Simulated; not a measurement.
A nudged elastic band was laid between two geometries of CH3NSi (6 atoms, charge 0, multiplicity 1).

These are results of RKS BLYP-D4/def2-SVP, not measurements.

```json
{
  "movable images": "7",
  "climbing image": "yes",
  "spring": "5.0 eV/Å²",
  "optimiser": "quadratic models (default)",
  "start path": "IDPP",
  "force threshold": "0.05 eV/Å",
  "iteration limit": "60",
  "end points": "relaxed"
}
```

Initial state:

```xyz
6
Properties=species:S:1:pos:R:3
N 1.164 0.894 -0.936
C 0.390 0.228 -0.278
Si -0.286 -1.175 0.699
H 1.001 1.833 -1.326
H -1.564 -1.387 -0.089
H -0.704 -0.394 1.930
```

Final state:

```xyz
6
Properties=species:S:1:pos:R:3
N 0.479 1.395 -0.893
C 0.135 0.419 -0.265
Si -0.089 -1.180 0.619
H 1.363 1.617 -1.372
H -1.373 -1.623 -0.055
H -0.515 -0.627 1.966
```

Question: What changes between the two ends?

Answer: No bond is made or broken.

Question: Give the energies along the band, and the barrier.

Answer: It converged. The highest image is number 3 of 0 to 8, 2.4 kcal/mol above the first end and 2.1 kcal/mol above the last; the last end lies 0.3 kcal/mol above the first. A vibrational analysis at the climbing image gives one clearly imaginary mode, 386i cm⁻¹: a first-order saddle point.

```csv
image,path coordinate (Å),energy (kcal/mol)
0,0.00,0.0
1,0.17,0.6
2,0.34,1.8
3,0.50,2.4
4,0.64,2.2
5,0.78,1.6
6,0.92,0.9
7,1.06,0.5
8,1.20,0.3
```

Question: What is the geometry of the highest image?

Answer: 
```xyz
6
Properties=species:S:1:pos:R:3
N 0.793 1.119 -0.884
C 0.294 0.250 -0.248
Si -0.140 -1.323 0.710
H 1.156 1.890 -1.425
H -1.465 -1.447 -0.050
H -0.637 -0.490 1.896
```

Question: What are the harmonic wavenumbers there?

Answer: 386i, 251, 292, 494, 502, 635, 715, 911, 1992, 1996, 2055, 3737 cm⁻¹.

The run took 65 s on 1 thread of AMD EPYC 9R45 96-Core Processor (Zen 5) (shared host), peak memory 0.13 GiB.
